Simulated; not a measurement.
Input file:

```yaml
crystal:
  periodic: [false, false, false]
  atoms:
    - {symbol: Ti, position_ang: [0.084376, 0.156813, -1.720053]}
    - {symbol: O, position_ang: [-0.080498, 0.267434, 0.502099]}
    - {symbol: H, position_ang: [-0.003878, -0.424248, 1.217954]}
basis:
  gaussian: {orbitals: def2-SVP}
total_charge: 1
magnetization: {spin_polarized: true, initial_magnetization: 4}
correlation: {method: ccsdt_q, electrons: outside_noble_gas}
```

```sh
$ dft run in.yaml --threads 1 --pin off --events-out ev --progress --plain --max-ram 2393MiB
```

The program prints:

```
920 factors; integrals over basis functions are off by at most 1.6e-7 eV
mean field evaluation 1: about -25123.2626 eV, gradient 2.8e1 eV
mean field evaluation 2: about -25123.3530 eV, gradient 2.8e1 eV
mean field evaluation 4: about -25127.5218 eV, gradient 2.5e0 eV
mean field evaluation 8: about -25127.6556 eV, gradient 4.1e-1 eV
mean field evaluation 16: about -25127.6713 eV, gradient 4.7e-2 eV
mean field evaluation 32: about -25127.0158 eV, gradient 7.7e-1 eV
mean field evaluation 64: about -25127.4725 eV, gradient 2.5e0 eV
mean field evaluation 96: about -25127.6715 eV, gradient 2.5e-3 eV
mean field evaluation 128: about -25128.1068 eV, gradient 1.5e-2 eV
mean field evaluation 160: about -25125.7878 eV, gradient 1.6e1 eV
...
mean field -25128.10687135 eV, -923.4408950794 hartree, gradient 7.5e-6 eV, S^2 6.007148; 40 other end points of the search recorded, 0 dependent functions left out
determinant -25128.10687135 eV, -923.4408950794 hartree, with singles and doubles -25132.98622823 eV, -923.6202081374 hartree
determinant -25128.10590284 eV, -923.4408594873 hartree, with singles and doubles -25132.98500218 eV, -923.6201630809 hartree
determinant -25128.03715922 eV, -923.4383332059 hartree, with singles and doubles -25132.91145886 eV, -923.6174604139 hartree
determinant -25128.03149543 eV, -923.4381250655 hartree, with singles and doubles -25132.90579547 eV, -923.6172522882 hartree
determinant -25127.85868878 eV, -923.4317745383 hartree, with singles and doubles -25132.88229262 eV, -923.6163885742 hartree
determinant -25127.85116090 eV, -923.4314978938 hartree, with singles and doubles -25132.88156686 eV, -923.6163619033 hartree
determinant -25127.82558159 eV, -923.4305578715 hartree, with singles and doubles -25132.69523823 eV, -923.6095144521 hartree
determinant -25127.78588309 eV, -923.4290989786 hartree, with singles and doubles -25132.65739262 eV, -923.6081236516 hartree
determinant -25127.71943796 eV, -923.4266571652 hartree, with singles and doubles -25132.57698735 eV, -923.6051688126 hartree
determinant -25127.67590816 eV, -923.4250574745 hartree, with singles and doubles -25132.46166615 eV, -923.6009308365 hartree
determinant -25127.67586076 eV, -923.4250557323 hartree, with singles and doubles -25132.46156575 eV, -923.6009271472 hartree
determinant -25127.67148701 eV, -923.4248950001 hartree, with singles and doubles -25132.66368666 eV, -923.6083549536 hartree
determinant -25127.59816703 eV, -923.4222005405 hartree, with singles and doubles -25132.62277301 eV, -923.6068514046 hartree
determinant -25127.54073579 eV, -923.4200899815 hartree, with singles and doubles -25132.56995329 eV, -923.6049103155 hartree
determinant -25127.50020965 eV, -923.4186006733 hartree, with singles and doubles -25132.47718459 eV, -923.6015011287 hartree
determinant -25127.36756991 eV, -923.4137262527 hartree, with singles and doubles -25132.45133439 eV, -923.6005511514 hartree
determinant -25127.36733065 eV, -923.4137174602 hartree, with singles and doubles -25132.45063600 eV, -923.6005254863 hartree
determinant -25127.24104124 eV, -923.4090764100 hartree, with singles and doubles -25132.20391539 eV, -923.5914586711 hartree
determinant -25127.21670806 eV, -923.4081821820 hartree, with singles and doubles -25132.49201701 eV, -923.6020462101 hartree
determinant -25127.15631544 eV, -923.4059627942 hartree, with singles and doubles -25132.23415499 eV, -923.5925699556 hartree
determinant -25126.11521789 eV, -923.3677031647 hartree, with singles and doubles -25131.35228667 eV, -923.5601618927 hartree
determinant -25128.10687135 eV, -923.4408950794 hartree, with singles and doubles -25133.00022196 eV, -923.6207223976 hartree
determinant -25128.10590284 eV, -923.4408594873 hartree, with singles and doubles -25132.99892057 eV, -923.6206745726 hartree
determinant -25128.03715922 eV, -923.4383332059 hartree, with singles and doubles -25132.94165795 eV, -923.6185702098 hartree
determinant -25128.03149543 eV, -923.4381250655 hartree, with singles and doubles -25132.93593461 eV, -923.6183598810 hartree
determinant -25127.85868878 eV, -923.4317745383 hartree, with singles and doubles -25132.92711805 eV, -923.6180358783 hartree
determinant -25127.85116090 eV, -923.4314978938 hartree, with singles and doubles -25132.92466004 eV, -923.6179455483 hartree
determinant -25127.82558159 eV, -923.4305578715 hartree, with singles and doubles -25132.71000289 eV, -923.6100570434 hartree
determinant -25127.78588309 eV, -923.4290989786 hartree, with singles and doubles -25132.68476159 eV, -923.6091294427 hartree
determinant -25127.71943796 eV, -923.4266571652 hartree, with singles and doubles -25132.60887028 eV, -923.6063404888 hartree
determinant -25127.67590816 eV, -923.4250574745 hartree, with singles and doubles -25132.46286494 eV, -923.6009748913 hartree
determinant -25127.67586076 eV, -923.4250557323 hartree, with singles and doubles -25132.46278818 eV, -923.6009720704 hartree
determinant -25127.67148701 eV, -923.4248950001 hartree, with singles and doubles -25132.78542622 eV, -923.6128287998 hartree
determinant -25127.59816703 eV, -923.4222005405 hartree, with singles and doubles -25132.66261510 eV, -923.6083155745 hartree
determinant -25127.54073579 eV, -923.4200899815 hartree, with singles and doubles -25132.60717335 eV, -923.6062781275 hartree
determinant -25127.50020965 eV, -923.4186006733 hartree, with no singles and doubles
determinant -25127.36756991 eV, -923.4137262527 hartree, with singles and doubles -25132.44637911 eV, -923.6003690485 hartree
determinant -25127.36733065 eV, -923.4137174602 hartree, with singles and doubles -25132.44685309 eV, -923.6003864667 hartree
determinant -25127.21670806 eV, -923.4081821820 hartree, with singles and doubles -25132.56111809 eV, -923.6045856281 hartree
10 core orbitals not correlated: weight in the atoms' cores, before any rotation towards them, 0.998 or more for the frozen orbitals, at most 0.001 for the correlated occupied ones
reference -25128.10687135 eV, -923.4408950794 hartree; 7, 3 occupied and 33, 37 virtual orbitals, 920 factors
second order -4.36903443 eV of doubles, -0.00000000 eV of singles
...
cycle  79  -4.97559430 eV  change   -8.6e-7 eV  update   3.8e-6
cycle  80  -4.97559525 eV  change   -9.6e-7 eV  update   3.5e-6
cycle  81  -4.97559653 eV  change   -1.3e-6 eV  update   2.9e-6
cycle  82  -4.97560124 eV  change   -4.7e-6 eV  update   2.8e-6
cycle  83  -4.97560473 eV  change   -3.5e-6 eV  update   2.8e-6
cycle  84  -4.97560600 eV  change   -1.3e-6 eV  update   2.0e-6
cycle  85  -4.97560719 eV  change   -1.2e-6 eV  update   1.6e-6
cycle  86  -4.97560819 eV  change   -1.0e-6 eV  update   1.9e-6
cycle  87  -4.97560832 eV  change   -1.3e-7 eV  update   1.4e-6
cycle  88  -4.97560839 eV  change   -6.8e-8 eV  update   8.0e-7
perturbative correction -0.00731001 eV, -0.0002686379 hartree
Total energy: -25133.08978975 eV, -923.6240139532 hartree
```

Ran on 1 thread of Arm Neoverse V2, shared host: 3.9 min wall, 0.32 GiB peak host memory.
